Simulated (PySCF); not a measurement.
**Calculated properties of methyl propanoate, `CCC(=O)OC`**

Compound: methyl propanoate, C₄H₈O₂.
Atom-mapped SMILES: `[CH3:1][CH2:2][C:3](=[O:4])[O:5][CH3:6]` (hydrogens: H7, H8, H9 on C1; H10, H11 on C2; H12, H13, H14 on C6)

Cartesian coordinates in Å at the PBE0-D3(BJ)/def2-SVP level; atoms count from 1:
```
atom  x, y, z in Å
C1    -2.2211    0.2139   -0.6739
C2    -1.0873   -0.4993    0.0335
C3     0.2564    0.1295   -0.2244
O4     0.4669    1.0558   -0.9627
O5     1.2204   -0.4821    0.4773
C6     2.5306    0.0238    0.2996
H7    -2.0498    0.2424   -1.7594
H8    -2.3075    1.2559   -0.3335
H9    -3.1792   -0.2916   -0.4866
H10   -1.0134   -1.5557   -0.2768
H11   -1.2334   -0.5347    1.1257
H12    3.1696   -0.5129    1.0107
H13    2.5653    1.1057    0.4943
H14    2.8826   -0.1508   -0.7287
```

Among its groups: ester.

From PBE0-D3(BJ)/def2-SVP geometry optimisation, gas phase (PySCF):

```yaml
Rotational_constants_A_B_C: 9.612, 2.161, 1.825 GHz
```

**PBE0/pcSseg-1 ground state and GIAO shieldings, non-relativistic (PySCF)**

```yaml
Dipole_moment: 1.76 D
HOMO_energy: -7.96 eV
LUMO_energy: 0.46 eV
HOMO–LUMO_gap: 8.42 eV
Lowest_Hirshfeld_atomic_charge: -0.25 e on O4
Highest_Hirshfeld_atomic_charge: +0.22 e on C3
13C_chemical_shifts_computed_TMS_as_zero_by_class: 178.9 (C3), 51.7 (C6), 28.3 (C2), 9.6 (C1) ppm
1H_chemical_shifts_computed_TMS_as_zero_by_class: 3.60 (H12/H13/H14), 2.17 (H10/H11), 1.04 (H7/H8/H9) ppm
Isotropic_shieldings_of_nuclei_other_than_C_and_H_by_class: -105 (O4), 150 (O5) ppm
Mayer_bond_orders_between_heavy_atoms: C1–C2 1.06, C2–C3 0.96, C3–O4 1.95, C3–O5 1.09, O5–C6 0.88
```

B3LYP/pcJ-1 indirect spin-spin coupling, non-relativistic, gas phase; spin–dipole term left out (PySCF):

```yaml
Largest_of_the_computed_one-bond_spin–spin_couplings_means_over_like_bonds: 13C–1H +151.6 (C6–H12 and 2 like it), 13C–1H +134.6 (C1–H7 and 2 like it), 13C–1H +131.5 (C2–H10 and 1 like it), 13C–13C +61.2 (C2–C3), 13C–13C +40.1 (C1–C2), 17O–13C +36.6 (O5–C3), 17O–13C +30.1 (O4–C3), 17O–13C +20.9 (O5–C6) Hz
```

Monoisotopic mass (most abundant isotopes): 88.0524 u.

The dipole matches unit charges of opposite sign 0.37 Å apart (1 e·Å = 4.8032 D). With B = h/(8π²I), that is 505.379 GHz u Å² over I, the principal moments of inertia are 52.6, 233.9 and 276.9 u Å² (most abundant isotopes); the inertial defect Ic − Ia − Ib is -9.6 u Å² (zero for a rigid planar frame, negative otherwise). The rotational constants make it an asymmetric top with κ = (2B − A − C)/(A − C) = -0.91, nearer the prolate limit (−1).

One conformer (not necessarily the lowest) at the PBE0-D3(BJ)/def2-SVP geometry, without solvent or vibrations. NMR classes are plain means over equivalent atoms (diastereotopic ones count apart unless rotation or inversion swaps them), as if these changed places fast; in this geometry the members of some classes differ.

For the spin–spin coupling job (B3LYP/pcJ-1), cost: about 23 s of CPU time on one thread; the machine was shared, so the figure is rough.
